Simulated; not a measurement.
Born–Oppenheimer molecular dynamics of CH$_{9}$PSi (12 atoms, charge 0, multiplicity 1). It starts at the highest image of a converged band. Of that band: Beside the main top the profile has a ripple of under 15 meV (maxima at images 4, 8), which may be a very shallow well or noise. A structure lower than the first end lies on the path between it and the top, so the climb from that side starts below the end, which may itself be a saddle point or a shallow side well. Neighbouring images differ by up to 2.9 eV, so the band resolves the path poorly. A vibrational analysis at the climbing image gives one clearly imaginary mode, 1411i cm⁻¹: a first-order saddle point.

These are results of RKS B3LYP-D4/def2-SVP, not measurements.

```yaml
ensemble: NVE (velocity Verlet)
time_step: 0.5 fs
steps_asked: 200
starting_velocities_drawn_for: 300 K
seed: 4813
```

First frame:

```xyz
12
Properties=species:S:1:pos:R:3
Si -0.305 -0.003 0.143
C 0.199 0.133 2.302
H -0.424 0.225 3.209
H 0.712 -0.838 2.313
H 0.908 0.970 2.253
H 1.196 -0.113 0.001
H -0.630 1.203 -0.665
H -0.810 -1.339 -0.253
P -2.865 0.502 1.151
H -3.135 0.204 -0.220
H -3.095 -0.852 1.568
H -0.966 0.290 1.656
```

(1) How far do the bonds stretch over the last three quarters of this one trajectory? (Pairs bonded in most of those frames.)

Results:

(1) 
```tsv
bond	mean (Å)	spread (Å)	shortest	longest
Si1–H6	1.503	0.016	1.47	1.53
Si1–H7	1.506	0.020	1.46	1.55
Si1–H8	1.505	0.033	1.45	1.56
Si1–P9	2.383	0.216	2.05	2.72
C2–H3	1.103	0.024	1.06	1.14
C2–H4	1.102	0.019	1.07	1.13
C2–H5	1.101	0.021	1.06	1.14
C2–H12	1.100	0.027	1.05	1.15
P9–H10	1.437	0.042	1.37	1.50
P9–H11	1.432	0.007	1.42	1.45
```

Mean temperature of the second half: 2505 K. The conserved energy stayed within 0.12 meV per atom of its start (net change 0.073 meV per atom), so the integration is sound. The kinetic energy rose, since the run started high on the potential surface and went downhill. It ends in pieces (CH4 + H5PSi), so much of that is their flight and rotation, not heat. A run of 0.1 ps of so small a system gives no equilibrium averages. The orbitals stay closed-shell, which can raise the energy where a bond breaks towards radicals; this wasn't checked here.

Run time: 4.6 min on 2 threads of Arm Neoverse V2 (shared host), peak memory 0.19 GiB.
